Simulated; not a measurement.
Job for the program: R-wB97X-V/cc-pV(T+d)Z on H2S (SMILES S), a point of a bond scan (R = 1.343 Å). Files ending in .json are basis or fitting sets from the Basis Set Exchange.

Input:
```yaml
crystal:
  periodic: [false, false, false]
  atoms:
    - {symbol: S, position_ang: [-0.00036763, 0.10310938, 0.00000000]}
    - {symbol: H, position_ang: [-0.96730834, -0.82833442, 0.00000000]}
    - {symbol: H, position_ang: [0.97319039, -0.82141573, 0.00000000]}
basis:
  gaussian:
    orbitals: cc-pV_T+d_Z.json
    pivot_positions_ang: [[-0.00036763, 0.10310938, 0.00000000], [-0.96730834, -0.82833442, 0.00000000], [0.97319039, -0.82141573, 0.00000000]]
hamiltonian:
  xc: {name: wB97X-V}
scf: {lower_state_search: off}
output: {orbitals: {seedname: ./end}}
```

The log:

```
WARN dft: RAYON_NUM_THREADS=2 ignored (pool sized by the plan → 2); use --threads N
Functional definition: wB97X-V
these checks for a lower state are left out or cut short: stability, starts, cluster_reference, orbital_swaps, neighbouring_geometries, increment
integrals: 0.01 GiB planned
421 factors; their error is unknown
integrals: 0.05 GiB planned
94 factors; integrals over basis functions are off by at most 4.0e-5 eV
mean field: 0.18 GiB planned
mean field evaluation 1: about -10866.4629 eV, gradient 1.0e1 eV
mean field evaluation 2: about -10866.7584 eV, gradient 5.7e0 eV
mean field evaluation 4: about -10866.8292 eV, gradient 1.7e-1 eV
mean field evaluation 8: about -10866.8333 eV, gradient 1.4e-2 eV
mean field evaluation 16: about -10866.8333 eV, gradient 2.0e-6 eV
mean field -10866.83333800 eV, -399.3487593672 hartree, gradient 2.0e-6 eV, S^2 0.000000; 0 other end points of the search recorded, 0 dependent functions left out
reference -10866.83333684 eV, -399.3487593246 hartree; 9, 9 occupied and 58, 58 virtual orbitals, 421 factors
Total energy: -10866.83333684 eV, -399.3487593246 hartree
Checks for a lower state left out: stability, starts, cluster_reference, orbital_swaps, neighbouring_geometries, increment
```

The calculation finished and met its thresholds.

Cost: very roughly 0.9 core-seconds.
